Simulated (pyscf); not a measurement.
# Concerted two-bond exchange: methane (CH₄) + H₂C=S → H₃C–CH=S + hydrogen (H₂)

Gas phase, singlet surface, charge 0. Bonds broken: C1–H9, C3–H7. Bonds formed: C1–C3, H7–H9. Structures and frequencies: ωB97X-D3(BJ)/def2-SVP in PySCF.

Transition state (Å):

```xyz
9

C      1.0302     0.1233     0.1498
S     -1.7031    -0.1061    -0.4628
C     -0.3416     0.9727    -0.2707
H      1.0252    -0.5525    -0.7156
H      0.8452    -0.4884     1.0444
H      1.9730     0.6951     0.2006
H     -0.6571     1.7836     0.5178
H      0.0235     1.6362    -1.0721
H      0.2655     1.2197     0.7476
```

One imaginary mode, 1081i cm⁻¹; descent along it reached the two sides named. The side columns below are distances where the descent stopped, not fully relaxed: C1–H9 on the reactant side is still longer than in free methane.

```csv
bond,change,reactant side (Å),saddle,product side
C1–H9,breaks,1.132,1.464,3.8
C3–H7,breaks,1.109,1.174,3.1
C1–C3,forms,3.9,1.667,1.495
H7–H9,forms,3.2,1.105,0.760
```

Electronic energies relative to the separated reactants (eV):

```tsv
level	barrier	reaction energy	reverse barrier
ωB97X-D3(BJ)/def2-TZVP	3.16	+0.40	2.76
PBE/def2-TZVP	2.92	+0.39	2.54
r²SCAN/def2-TZVP	3.00	+0.38	2.62
B3LYP-D3(BJ)/def2-TZVP	3.27	+0.42	2.85
PBE0-D3(BJ)/def2-TZVP	2.92	+0.39	2.53
M06-2X/def2-TZVP	3.11	+0.39	2.72
ωB97M-D3(BJ)/def2-TZVP	3.19	+0.44	2.75
HF/def2-TZVP	3.94	+0.60	3.34
```

With ωB97M-D3(BJ)/def2-TZVP energies and thermal terms (ideal gas, 1 atm, RRHO with modes under 100 cm⁻¹ raised to 100, one conformer, R ln 2 for chiral ones without a mode under 150 cm⁻¹), in eV:

| T (K) | ΔH‡ | ΔG‡ | ΔH | ΔG |
|---|---|---|---|---|
| 298 | 3.16 | 3.57 | +0.30 | +0.34 |
| 600 | 3.17 | 3.99 | +0.35 | +0.37 |
| 900 | 3.19 | 4.40 | +0.40 | +0.36 |
| 1200 | 3.23 | 4.80 | +0.43 | +0.35 |

At the saddle there is also a short C–H contact that neither side keeps. This saddle turned up in a search for another step; its sides and bond changes are read from the two ends of the descent. The same reactants have a lower exit, to H₃C–S–CH₃ (barrier +2.97 eV at ωB97M-D3(BJ)/def2-TZVP, against +3.19 eV here). One saddle was located; it need not be the lowest between these sides.
